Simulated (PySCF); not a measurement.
Ligand series Pt(CO)3L. All species are isolated molecules in the gas phase. One relaxed conformer stands for each flexible species; it need not be the lowest. Multiplicities are imposed; where one is given, others were not computed. Strings in code marks are SMILES.

Calculation: TPSSh-D3(BJ)/def2-TZVP // TPSS-D3(BJ)/def2-SVP run with PySCF. 

| species | HOMO (eV) | LUMO (eV) |
|---|---|---|
| L = CO ([Pt(CO)4]) | -7.15 | -1.68 |
| L = CNH | -6.48 | -1.21 |
| L = CS ([Pt(CO)3(CS)]) | -6.84 | -2.57 |
| L = S(CH3)2 ([Pt(CO)3(S(CH3)2)]) | -5.90 | -2.16 |
| ligand removed ([Pt(CO)3]) | -7.19 | -3.33 |
| free ligand NCH (`C#N`) | -9.50 | -0.35 |
